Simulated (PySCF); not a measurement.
Structure problem from calculated spectra and properties.

Elements present: C and H. Monoisotopic mass: 80.0626 u.

- 13C NMR: chemical shifts (computed TMS as zero) by class: 89.5 (1 C), 78.3 (1 C), 29.8 (2 C), 22.7 (1 C), 19.1 (1 C) ppm [GIAO HF/pcSseg-2]
- Dipole: 0.87 D [B3LYP/def2-SVPD]
- Rotational structure: rotational constants A, B, C: 9.890, 2.329, 2.064 GHz [PBE0-D3(BJ)/def2-SVP]
- Triplet: lowest triplet excitation (Tamm–Dancoff): 5.27 eV [TDA B3LYP/def2-SVPD]
- Valence photoelectron: vertical ionisation energy: 9.68 eV [ΔSCF B3LYP/def2-SVPD]
- Polarisability: 69.5 au [B3LYP/def2-SVPD]
- UV, strongest line: among the 10 lowest singlet transitions: S10 at 7.94 eV (156 nm, f = 0.101) [TDDFT B3LYP/def2-SVPD]

The electronic properties come from PySCF, for the isolated species, density fitting. Levels stand in brackets. The structure is a single PBE0-D3(BJ)/def2-SVP conformer in the gas phase; no vibrational or solvent corrections. NMR classes are plain means over equivalent atoms (diastereotopic ones count apart unless rotation or inversion swaps them), as if these changed places fast.

Task: Which formula fits the mass and the elements?

Result: C6H8 (calculated 80.0626). No other formula that holds each of these elements comes within 0.0003 u with a fitting electron parity and a possible valence count.

Task: Give a SMILES that accounts for the data.

Result: Numbering: `[CH:1]#[C:2][CH:3]1[CH2:4][CH2:5][CH2:6]1`. Its formula, C6H8, gives 3 degrees of unsaturation: 1 ring and 2 π bonds in the structure found. 6 carbons fall into 5 classes; from least to most shielded: alkyne carbon [C2] (89.5 ppm), terminal alkyne carbon [C1] (78.3 ppm), four-membered-ring carbon [C4/C6] (29.8 ppm, 2 C), propargylic carbon [C3] (22.7 ppm), four-membered-ring carbon [C5] (19.1 ppm). The optimised geometry has point group Cs and is an asymmetric top. Structure: ethynylcyclobutane (`C#CC1CCC1`). Computed isomers that give other values at the same levels: `C=CCC1=CC1` (rotational constant A: 11.658 GHz; this holds for the one conformer computed); `C=C1CCC1=C` (rotational constant A: 4.957 GHz; this holds for the one conformer computed); `C1[C@H]2C[C@H]3[C@@H]1[C@@H]23` (rotational constant A: 6.030 GHz; this holds for the one conformer computed). The assignments are read from this structure; whether some other isomer fits the data as well wasn't checked.

Wall times with 14 atoms in the input: HF/pcSseg-2 NMR shielding, 31 s; PBE0-D3(BJ)/def2-SVP geometry optimisation (4 runs), 18 to 64 s each; TDDFT B3LYP/def2-SVPD, 49 s. They ran on one thread of Arm Neoverse N1 (where recorded). Each time covers all that its run computed. Some hosts were shared, so the times are rough.
